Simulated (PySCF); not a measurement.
PySCF input:

```python
from pyscf import gto, scf, dft

mol = gto.M(
    atom='''
    O    -1.08887154   -0.44118669   -0.01223018
    C    -0.05027312    0.20044672    0.00177486
    O     1.16824354    0.12471821    0.00942801
    H    -0.33333734    1.32906756    0.01176824
    ''',
    basis='def2-tzvpd',
    charge=0,
    spin=1,
    verbose=4,
)

mf = dft.UKS(mol, xc='bp86').density_fit(auxbasis='def2-universal-jkfit')
mf.grids.level = 3
mf.conv_tol = 1e-9
mf.max_cycle = 100
mf.max_memory = 1500
mf.kernel()
if not mf.converged:
    mf = mf.newton()
    mf.kernel(mf.make_rdm1())
for _ in range(2):
    mo, _, stable, _ = mf.stability(return_status=True)
    if stable:
        break
    mf.kernel(mf.make_rdm1(mo, mf.mo_occ))
mf.analyze()
```

Q: What final total energy does it print?

A: -189.18002 Eh (BP86/def2-TZVPD).
